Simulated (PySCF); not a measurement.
H2O, charge -1, doublet, at the geometry of the source list (a state made from the parent by changing its charge; the spin is typed, not shown lowest) (in this run its highest filled SCF level lies above zero, so its values depend strongly on the basis, on diffuse functions most of all). Base run: R2SCAN/aug-cc-pVDZ (PySCF).

Input for PySCF:
```python
from pyscf import gto, scf, dft

mol = gto.M(
    atom='''
O     0.007000    0.379000   -0.000000
H    -0.775900   -0.175300   -0.000000
H     0.768900   -0.203700    0.000000
''',
    basis='aug-cc-pvdz',
    charge=-1,
    spin=1,
    verbose=4,
)

mf = dft.UKS(mol)
mf.xc = 'r2scan'
mf.kernel()
```

Each row names what was changed in the base input (with any setting that the change needs).

```csv
change,ΔE vs base (mEh),fitting functions
base,0.000,-
auxbasis = default (with mf = mf.density_fit()),-0.501,150
auxbasis = cc-pvtz-jkfit,-8.625,139
auxbasis = autoaux,-0.010,237
auxbasis = def2-tzvp-ri,-12.967,106
auxbasis = def2-universal-jkfit,-3.110,113
auxbasis = cc-pvqz-jkfit,-7.486,208
auxbasis = def2-svp-ri,-19.053,76
auxbasis = even-tempered beta=1.6,-0.004,355
auxbasis = cc-pvdz-jkfit,-9.113,116
```

A fitting set is made for a task (jfit for Coulomb, jkfit for Coulomb and exchange, ri for correlation) and for a family of orbital bases.

Open shells are given as the SCF converged; they aren't shown to be the lowest states, and a large step between rows can be another state.
